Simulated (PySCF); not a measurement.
# Nuclear repulsion and electron count by hand

System: Cl$_{4}$Si, triplet, at the geometry of the source list (a higher spin typed on purpose: for a closed-shell molecule this is an excited state). Level: PySCF with CAMB3LYP/STO-3G. Sums are taken with unrounded values, so a last digit can differ.

Coordinates (Å):

```
atom         x         y         z
----  --------  --------  --------
Cl1   -1.18100  -1.20450  -1.10200
Si2    0.00000   0.00000   0.00000
Cl3   -0.78700   1.85430   0.04460
Cl4    0.12880  -0.72030   1.87740
Cl5    1.83920   0.07050  -0.82000
```

**Question.** Work out the nuclear repulsion energy and the numbers of alpha and beta electrons.

**Answer.** In atomic units each pair adds Z_i Z_j / r_ij, with r in bohr (1 bohr = 0.529177 Å).
| pair | r (Å) | r (bohr) | Z_i Z_j | term (Eh) |
|---|---|---|---|---|
| Cl1-Si2 | 2.0149 | 3.8077 | 238 | 62.5052 |
| Cl1-Cl3 | 3.2903 | 6.2178 | 289 | 46.4795 |
| Cl1-Cl4 | 3.2904 | 6.2180 | 289 | 46.4781 |
| Cl1-Cl5 | 3.2904 | 6.2180 | 289 | 46.4783 |
| Si2-Cl3 | 2.0149 | 3.8076 | 238 | 62.5067 |
| Si2-Cl4 | 2.0150 | 3.8077 | 238 | 62.5046 |
| Si2-Cl5 | 2.0150 | 3.8077 | 238 | 62.5048 |
| Cl3-Cl4 | 3.2904 | 6.2179 | 289 | 46.4790 |
| Cl3-Cl5 | 3.2903 | 6.2179 | 289 | 46.4790 |
| Cl4-Cl5 | 3.2904 | 6.2180 | 289 | 46.4782 |
The sum is 528.8933 Eh; PySCF gives 528.8933 Eh. The atomic numbers add up to 82, so at charge +0 there are 82 electrons; multiplicity 3 means 2 unpaired, so 42 alpha and 40 beta.
